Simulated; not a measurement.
Input:

Input:
```yaml
crystal:
  periodic: [false, false, false]
  atoms:
    - {symbol: C, position_ang: [0.72403310, 1.79239507, -0.03031994]}
    - {symbol: C, position_ang: [0.76031785, 0.28052987, -0.04737150]}
    - {symbol: C, position_ang: [-0.63355368, -0.28316512, -0.01353096]}
    - {symbol: C, position_ang: [-0.67602212, -1.81383621, -0.02190892]}
    - {symbol: H, position_ang: [1.72840622, 2.22793654, 0.06033451]}
    - {symbol: H, position_ang: [-1.70143998, -2.20864986, 0.01923879]}
    - {symbol: H, position_ang: [0.10939338, 2.26461132, 0.79621000]}
    - {symbol: H, position_ang: [0.29292530, 2.20418998, -0.95768097]}
    - {symbol: H, position_ang: [-0.13284901, -2.21272884, 0.84234972]}
    - {symbol: H, position_ang: [-0.17751014, -2.19660174, -0.91756637]}
    - {symbol: H, position_ang: [1.29730464, -0.06782599, 0.85466338]}
    - {symbol: H, position_ang: [-1.20160135, 0.07901021, -0.88680250]}
    - {symbol: H, position_ang: [-1.26328001, 0.05451668, 0.86804152]}
basis:
  gaussian:
    orbitals: def2-TZVPD
hamiltonian:
  xc: {name: SVWN5}
total_charge: -1
output: {forces: true}
```

Question: Which total energy does the run end on?

Answer: -156.32565 Eh (SVWN5/def2-TZVPD). The basis has 229 functions.

It need not be the lowest isomer of its formula. Whether it binds its extra electron was not tested at this geometry.
